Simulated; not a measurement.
**Match the barriers**

Saddle point of C2H4ClF, closed shell (C₂H₄ClF (CC(F)Cl) → C₂H₃F (C=CF) + HCl; bonds formed: Cl1–H8; bonds broken: Cl1–C2, C5–H8), PBE0-D4/def2-TZVP structure:

```xyz
8
angstrom
Cl -1.6048 -0.8595 1.3560
C -0.3276 0.1634 -0.6822
F -0.4581 -0.7597 -1.5710
H -1.1336 0.8879 -0.6765
C 0.7965 0.2007 0.1387
H 1.6159 -0.4593 -0.1224
H 1.0399 1.1713 0.5582
H 0.0716 -0.3448 0.9994
```

Basis: def2-TZVPP, with def2-QZVPP for the basis limit; cores frozen in the correlated methods. Extrapolation: Hartree–Fock as exp(−7.88 √X), correlation as X^−2.97. Four methods, as single points on the PBE0-D4 structures, gave these electronic barriers from the start structure: 50.05, 53.05, 62.03, 64.91 kcal/mol.

Problem. The methods were, in alphabetical order, CCSD(T), HF, r2SCAN-D4, SPW92. Which gave which? (A judgement: the text doesn't fix the answer.)

Solution. The calculation gives: SPW92 50.05; r2SCAN-D4 53.05; CCSD(T) 62.03; HF 64.91 kcal/mol. For comparison, CCSD(T) at an estimated basis limit (MP2 extrapolated from triple and quadruple zeta, plus CCSD(T) − MP2 in triple zeta) gives 60.78 kcal/mol.

No T1 diagnostic of these runs exceeds 0.023.

For scale, one of the runs: CCSD(T)/def2-TZVPP, 191 basis functions, launched by `dft run in.yaml --threads 2 --pin off --events-out ev --progress --plain --max-ram 4352MiB`. The run took 91 s on 2 CPU threads of an Arm Neoverse V1 (shared host), with 2.2 GiB of host memory at its peak.
